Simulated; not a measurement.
## Nudged elastic band run: CH3BS

The input (input.yaml):

```yaml
crystal:
  periodic: [false, false, false]
  atoms:
    - { symbol: B, position_ang: [-0.563586, -0.252089, -0.338101] }
    - { symbol: C, position_ang: [0.646081, 0.495527, 0.18704] }
    - { symbol: S, position_ang: [0.683759, -0.654047, 1.349913] }
    - { symbol: H, position_ang: [-0.421665, -1.062896, -1.241679] }
    - { symbol: H, position_ang: [-1.684144, 0.122473, -0.025197] }
    - { symbol: H, position_ang: [1.339545, 1.351032, 0.068013] }
magnetization:
  spin_polarized: true
basis:
  gaussian: { orbitals: def2-SVP }
hamiltonian:
  xc: lda
neb:
  order_check: false
  images: 5
  f_tol: 0.05
  max_iterations: 60
  final_atoms:
    - { symbol: B, position_ang: [-0.90219085, -0.4196791, -0.52481089] }
    - { symbol: C, position_ang: [0.20257652, -0.05393508, 0.26376367] }
    - { symbol: S, position_ang: [1.42644863, 0.23051186, 1.25354567] }
    - { symbol: H, position_ang: [-0.74530011, -1.16986104, -1.47828033] }
    - { symbol: H, position_ang: [-2.01249901, 0.02013306, -0.25975023] }
    - { symbol: H, position_ang: [2.03095482, 1.39283029, 0.74552111] }
  initial_path:
    images:
      - { positions_ang: [[-0.563586, -0.252089, -0.338101], [0.646081, 0.495527, 0.18704], [0.683759, -0.654047, 1.349913], [-0.421665, -1.062896, -1.241679], [-1.684144, 0.122473, -0.025197], [1.339545, 1.351032, 0.068013]] }
      - { positions_ang: [[-0.66770918, -0.26410704, -0.38024068], [0.53595974, 0.47378044, 0.19701754], [1.00920035, -0.54884372, 1.14667758], [-0.55392454, -1.18847457, -1.04101004], [-1.72638442, 0.19204899, -0.27997889], [1.40284805, 1.33559589, 0.3575235]] }
      - { positions_ang: [[-0.77183235, -0.27612507, -0.42238037], [0.42583849, 0.45203387, 0.20699508], [1.3346417, -0.44364043, 0.94344215], [-0.68618409, -1.31405314, -0.84034109], [-1.76862484, 0.26162499, -0.53476077], [1.4661511, 1.32015979, 0.647034]] }
      - { positions_ang: [[-0.87595553, -0.28814311, -0.46452005], [0.31571723, 0.43028731, 0.21697262], [1.66008304, -0.33843715, 0.74020673], [-0.81844363, -1.43963171, -0.63967213], [-1.81086526, 0.33120098, -0.78954266], [1.52945415, 1.30472368, 0.9365445]] }
      - { positions_ang: [[-0.88470064, -0.33198844, -0.484617], [0.27800366, 0.26887985, 0.23256964], [1.58220491, -0.14878748, 0.91131971], [-0.79406246, -1.34970816, -0.9192082], [-1.87807651, 0.22751167, -0.61294519], [1.69662104, 1.33409255, 0.87287004]] }
      - { positions_ang: [[-0.89344574, -0.37583377, -0.50471394], [0.24029009, 0.10747239, 0.24816665], [1.50432677, 0.04086219, 1.08243269], [-0.76968128, -1.2597846, -1.19874426], [-1.94528776, 0.12382236, -0.43634771], [1.86378793, 1.36346142, 0.80919557]] }
      - { positions_ang: [[-0.90219085, -0.4196791, -0.52481089], [0.20257652, -0.05393508, 0.26376367], [1.42644863, 0.23051186, 1.25354567], [-0.74530011, -1.16986104, -1.47828033], [-2.01249901, 0.02013306, -0.25975023], [2.03095482, 1.39283029, 0.74552111]] }
```

Run as:

```bash
$ dft run input.yaml --threads 1 --pin off --max-ram 2048MiB --backend cpu --events-out ev --progress --plain --runs-dir out
```

Output, in part (warnings, iteration lines, the closing report on the highest movable image, with atoms numbered from 0):

```
NEB end point (image 0): max|allowed force component| = 6.416e-3 eV/Å (the criterion of neb.relax_end_points is 1.000e-2)
NEB end point (image 6): max|allowed force component| = 4.722e-3 eV/Å (the criterion of neb.relax_end_points is 1.000e-2)
NEB iter   1: max|band force component| = 8.937e0 eV/Å  barrier→ = 4.5163 eV  barrier← = 3.5696 eV  Δτ_max = 0.2000 Å  (686 SCF iters)
NEB iter   2: max|band force component| = 4.050e0 eV/Å  barrier→ = 3.4552 eV  barrier← = 2.5086 eV  Δτ_max = 0.2000 Å  (224 SCF iters)
NEB iter   3: max|band force component| = 4.733e0 eV/Å  barrier→ = 3.0416 eV  barrier← = 2.0950 eV  Δτ_max = 0.1005 Å  (180 SCF iters)
NEB iter   4: max|band force component| = 1.184e0 eV/Å  barrier→ = 2.7370 eV  barrier← = 1.7903 eV  Δτ_max = 0.2000 Å  (164 SCF iters)
NEB iter   5: max|band force component| = 1.203e0 eV/Å  barrier→ = 2.1614 eV  barrier← = 1.2148 eV  Δτ_max = 0.2000 Å  (187 SCF iters)
NEB iter   6: max|band force component| = 7.952e-1 eV/Å  barrier→ = 2.0290 eV  barrier← = 1.0823 eV  Δτ_max = 0.2000 Å  (159 SCF iters)
NEB iter   7: max|band force component| = 7.315e-1 eV/Å  barrier→ = 1.8610 eV  barrier← = 0.9144 eV  Δτ_max = 0.1898 Å  (169 SCF iters)
NEB iter   8: max|band force component| = 1.040e0 eV/Å  barrier→ = 1.8338 eV  barrier← = 0.8871 eV  Δτ_max = 0.1006 Å  (162 SCF iters)
NEB iter   9: max|band force component| = 5.611e-1 eV/Å  barrier→ = 1.8174 eV  barrier← = 0.8707 eV  Δτ_max = 0.1018 Å  (147 SCF iters)
NEB iter  10: max|band force component| = 1.444e0 eV/Å  barrier→ = 1.8703 eV  barrier← = 0.9237 eV  CI = image 4  Δτ_max = 0.1027 Å  (146 SCF iters)
NEB iter  11: max|band force component| = 1.623e0 eV/Å  barrier→ = 1.9166 eV  barrier← = 0.9699 eV  CI = image 4  Δτ_max = 0.1964 Å  (149 SCF iters)
NEB iter  12: max|band force component| = 1.230e0 eV/Å  barrier→ = 2.1429 eV  barrier← = 1.1962 eV  CI = image 4  Δτ_max = 0.1949 Å  (154 SCF iters)
NEB iter  13: max|band force component| = 6.199e-1 eV/Å  barrier→ = 2.1163 eV  barrier← = 1.1697 eV  CI = image 4  Δτ_max = 0.0492 Å  (152 SCF iters)
NEB iter  14: max|band force component| = 1.395e-1 eV/Å  barrier→ = 2.1115 eV  barrier← = 1.1649 eV  CI = image 4  Δτ_max = 0.0812 Å  (147 SCF iters)
NEB iter  15: max|band force component| = 2.126e-1 eV/Å  barrier→ = 2.1107 eV  barrier← = 1.1640 eV  CI = image 4  Δτ_max = 0.0406 Å  (148 SCF iters)
NEB iter  16: max|band force component| = 1.697e-1 eV/Å  barrier→ = 2.1102 eV  barrier← = 1.1635 eV  CI = image 4  Δτ_max = 0.0411 Å  (144 SCF iters)
NEB iter  17: max|band force component| = 1.534e-1 eV/Å  barrier→ = 2.1097 eV  barrier← = 1.1631 eV  CI = image 4  Δτ_max = 0.0412 Å  (150 SCF iters)
NEB iter  18: max|band force component| = 2.496e-1 eV/Å  barrier→ = 2.1095 eV  barrier← = 1.1629 eV  CI = image 4  Δτ_max = 0.0204 Å  (151 SCF iters)
NEB iter  19: max|band force component| = 2.075e-1 eV/Å  barrier→ = 2.1094 eV  barrier← = 1.1627 eV  CI = image 4  Δτ_max = 0.0410 Å  (143 SCF iters)
NEB iter  20: max|band force component| = 2.177e-1 eV/Å  barrier→ = 2.1094 eV  barrier← = 1.1627 eV  CI = image 4  Δτ_max = 0.0816 Å  (138 SCF iters)
NEB iter  21: max|band force component| = 1.719e-1 eV/Å  barrier→ = 2.1093 eV  barrier← = 1.1627 eV  CI = image 4  Δτ_max = 0.0812 Å  (135 SCF iters)
NEB iter  22: max|band force component| = 1.113e-1 eV/Å  barrier→ = 2.1094 eV  barrier← = 1.1627 eV  CI = image 4  Δτ_max = 0.0813 Å  (131 SCF iters)
NEB iter  23: max|band force component| = 1.951e-1 eV/Å  barrier→ = 2.1093 eV  barrier← = 1.1627 eV  CI = image 4  Δτ_max = 0.0406 Å  (134 SCF iters)
NEB iter  24: max|band force component| = 1.426e-1 eV/Å  barrier→ = 2.1093 eV  barrier← = 1.1627 eV  CI = image 4  Δτ_max = 0.0186 Å  (127 SCF iters)
NEB iter  25: max|band force component| = 9.454e-2 eV/Å  barrier→ = 2.1093 eV  barrier← = 1.1627 eV  CI = image 4  Δτ_max = 0.0169 Å  (117 SCF iters)
NEB iter  26: max|band force component| = 1.827e-2 eV/Å  barrier→ = 2.1093 eV  barrier← = 1.1627 eV  CI = image 4  Δτ_max = 0.0000 Å  (299 SCF iters)
Total energy: -12533.79367637 eV, -460.6084218962 hartree
Atom 0 at    -0.770821    -0.294895    -0.452295 Å, force    -0.000087    -0.000018     0.000113 eV/Å
Atom 1 at     0.285545    -0.089239     0.454496 Å, force    -0.000012     0.000119    -0.000181 eV/Å
Atom 2 at     1.567934     0.214823     1.476825 Å, force    -0.000011    -0.000049    -0.000014 eV/Å
Atom 3 at    -0.641342    -1.106188    -1.359436 Å, force     0.000034    -0.000026     0.000014 eV/Å
Atom 4 at    -1.798031     0.361692    -0.344479 Å, force    -0.000001    -0.000033    -0.000021 eV/Å
Atom 5 at     1.356705     0.913806     0.224878 Å, force     0.000076     0.000007     0.000089 eV/Å
Dipole moment:     0.369770     0.204466     0.125838 e Å
```

The run converged. A vibrational analysis at the climbing image gives one clearly imaginary mode, 1314i cm⁻¹: a first-order saddle point. The orbitals stay closed-shell, which can raise the energy where a bond breaks towards radicals; this wasn't checked here.

Final band (atoms are numbered from 1 in the order of the input):

```
image  path coordinate (Å)  energy (kJ/mol)  B1–S3 (Å)  C2–H6 (Å)  S3–H6 (Å)
    0                 0.00              0.0       2.14       1.11       2.47
    1                 0.51             25.5       2.57       1.11       2.43
    2                 1.02             54.2       2.90       1.13       2.36
    3                 1.53            101.3       3.09       1.14       1.95
    4                 2.04            203.5       3.07       1.49       1.45
    5                 2.66            111.9       2.97       2.17       1.37
    6                 3.28             91.3       3.00       2.38       1.41
```

Run time: 2.3 min on 1 CPU thread of a shared host.
